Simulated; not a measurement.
## C3H2F2O, SMILES O=C1CC1(F)F: a geometry optimisation, step by step

Computed with an electronic-structure code through its Python package.

Interactive session:
```pycon
>>> import warnings
>>> import dft as az
>>> from ase import Atoms
>>> import numpy as np
>>> import pandas as pd
>>> BASIS = "6-31G*"
>>> FUNCTIONAL = "HF"
>>> warnings.simplefilter("ignore", az.DeckWarning)
>>> atoms = Atoms(["O", "C", "C", "C", "F", "F", "H", "H"], positions=[
...     (-0.814, -0.7939, 1.7917),
...     (-0.3788, -0.3279, 0.7619),
...     (0.6066, -0.5428, -0.2079),
...     (-0.3276, 0.6635, -0.2399),
...     (-1.3023, 0.6628, -1.2936),
...     (0.0938, 1.9439, -0.083),
...     (0.5242, -1.3581, -0.8801),
...     (1.6903, -0.3046, 0.0952),
... ])
>>> system = az.Crystal.molecule_from_ase(atoms)
>>> base = (
...     system.calculation()
...     .basis(gaussian=BASIS)
...     .functional(FUNCTIONAL)
...     .scf(lower_state_search="standard")
... )
>>> symbols = [site.symbol for site in system.cartesian_sites]
>>> start = np.array([site.position_ang for site in system.cartesian_sites], dtype=float)
>>> def progress(event):
...     if event["event"] == "relax_step":
...         row = event["data"]
...         print(f"step {row['step']:3d}  E = {row['lagrangian_ev']:.6f} eV  max force {row['allowed_force_max_ev_ang']:.4f} eV/A")
...
>>> data = base.relax(force_tolerance=0.005).session().plan().execute(on_event=progress).report
step   1  E = -10568.600254 eV  max force 6.7328 eV/A
step   2  E = -10569.195682 eV  max force 2.1752 eV/A
step   3  E = -10569.305180 eV  max force 0.4761 eV/A
step   4  E = -10569.316694 eV  max force 0.1723 eV/A
step   5  E = -10569.322538 eV  max force 0.0368 eV/A
step   6  E = -10569.322707 eV  max force 0.0158 eV/A
step   7  E = -10569.322715 eV  max force 0.0094 eV/A
step   8  E = -10569.322722 eV  max force 0.0049 eV/A
>>> end = np.array(data["positions_ang"])
>>> print(f"E = {data['free_energy_ev']:.6f} eV = {data['free_energy_ev'] / 27.211386246:.7f} Ha")
E = -10569.322722 eV = -388.4154459 Ha
>>> print("converged:", data["converged"], " doubts:", data["published_state_doubts"] or "none")
converged: True  doubts: none
>>> print("final positions (A) and the move of each atom")
final positions (A) and the move of each atom
>>> for symbol, xyz, old in zip(symbols, end, start):
...     print(f"{symbol:2s} {xyz[0]:10.5f} {xyz[1]:10.5f} {xyz[2]:10.5f}   {np.linalg.norm(xyz - old):7.4f}")
...
O    -0.89392   -0.73076    1.81215    0.1039
C    -0.39546   -0.34347    0.82236    0.0646
C     0.65437   -0.51674   -0.21812    0.0554
C    -0.33449    0.63126   -0.27770    0.0502
F    -1.25204    0.62822   -1.23205    0.0867
F     0.10832    1.86058   -0.06463    0.0866
H     0.53191   -1.31018   -0.93868    0.0761
H     1.67352   -0.27600    0.04097    0.0636
>>> charges = data["charge_distribution"]
>>> table = pd.DataFrame({"atom": symbols, "mulliken": charges["mulliken_charges_e"], "lowdin": charges["lowdin_charges_e"]})
>>> table.round(3)
  atom  mulliken  lowdin
0    O    -0.436  -0.001
1    C     0.450  -0.045
2    C    -0.536  -0.271
3    C     0.721  -0.078
4    F    -0.347   0.022
5    F    -0.347   0.022
6    H     0.248   0.176
7    H     0.248   0.176
>>> print("dipole (e A):", np.round(charges["dipole_moment_e_ang"], 4) + 0.0)
dipole (e A): [ 0.4209 -0.1687 -0.3125]
```

Reading the output:
- These settings explore the input space; basis and method may be short of convergence.
- The end point is the stationary point reached from this start; no frequency run checks that it is a minimum, and the basis set is modest.
- The Löwdin charges here are taken after orthogonalising the functions within each atom; they differ from plain Löwdin charges, and their signs can be unphysical.
- Hardware and time: 19 s on 1 thread of Arm Neoverse V1, on a shared host, peak memory 0.28 GiB.

(Lines on the test bed's own set-up are left out of the output.)
